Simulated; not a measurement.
Consider the substitution at a C–S bond: `CSP` + `C=C(C)O` → `C=C(C)OC` + `PS`.

Program: an electronic-structure code. Geometries: PBE0-D4/def2-TZVP. ΔE: electronic, gas phase. CCSD(T)/CBS adds triple-zeta CCSD(T) − MP2 to the extrapolated MP2 energy (def2 sets, frozen cores). This one scheme is used for every species. DFT in def2-TZVPP. One conformer a species, not always the lowest.

`CSP`:

Cartesian coordinates in Å:
```
C 0.504 0.816 0.997
S -0.965 -0.018 0.348
P -0.120 -0.950 -1.341
H 0.895 1.540 0.283
H 1.279 0.099 1.266
H 0.180 1.342 1.896
H -0.666 -2.247 -1.155
H -1.106 -0.582 -2.294
```

`C=C(C)O`:

Z-matrix (Å, degrees):
```
C
C 1 1.487
H 1 1.093 2 110.2
H 1 1.093 2 110.1 3 118.1
H 1 1.088 2 111.0 3 -121.0
O 2 1.359 1 110.9 3 -59.0
C 2 1.331 1 125.2 3 121.0
H 6 0.962 2 109.0 1 -180.0
H 7 1.085 2 121.8 1 180.0
H 7 1.080 2 120.4 1 -0.1
```

`C=C(C)OC`:

```xyz
13

C     1.363   -0.125   -0.216
C     0.154    0.405   -0.026
C    -0.130    1.866    0.012
O    -0.987   -0.298    0.158
C    -0.887   -1.701    0.148
H     2.210    0.532   -0.353
H     1.548   -1.189   -0.240
H    -0.573    2.140    0.974
H     0.781    2.443   -0.136
H    -0.851    2.132   -0.765
H    -1.893   -2.084    0.310
H    -0.228   -2.056    0.948
H    -0.507   -2.064   -0.813
```

`PS`:

```xyz
5

P     0.169    0.779   -0.087
S    -0.164   -1.247    0.426
H    -1.101    1.033   -0.669
H     0.784    0.551   -1.345
H     0.311   -1.116    1.674
```

| level | ΔE (eV) |
| --- | --- |
| RPA@PBE/def2-TZVPP | 0.24 |
| MP2/CBS(def2) | 0.39 |

Problem. What does CCSD(T)/CBS give? (Estimate.)

Solution. The program gave: +0.34 eV. The listed levels differ from it by -0.10, 0.05 eV.

Largest T1 diagnostic among the species: 0.012.

At CCSD(T), def2-SVP lies −0.16 eV from the extrapolated value and def2-TZVPP −0.05 eV. Leaving LDA and LC-ωPBE aside and taking each functional with its dispersion term where it has one, the values, not all of them listed here, spread over 0.09 eV, from CAM-B3LYP-D4 to revPBE-D4. LDA lies −0.07 eV from PBE without D4.

CCSD(T)/CBS has its own doubt, a few kJ/mol and more with outer-core shells, so smaller differences from it don't rank the levels.

Wall times of runs on species here (5 to 13 atoms): revPBE-D4/def2-TZVPP single point (4 runs), 0.8 to 2.1 s each; PBE-D4/def2-TZVPP single point (4 runs), 0.95 to 2.6 s each; PBE0-D4/def2-TZVPP single point (4 runs), 1.1 to 2.8 s each; CAM-B3LYP-D4/def2-TZVPP single point (4 runs), 1.2 to 3.1 s each; PBE0-D4/def2-TZVP relaxation (4 runs), 6 to 28 s each; PBE0-D4/def2-TZVP vibrational analysis (4 runs), 20 s to 2.7 min each. They ran on 2 to 4 threads of Arm Neoverse V1. The hosts were shared, so the times are rough. The program was a development build.
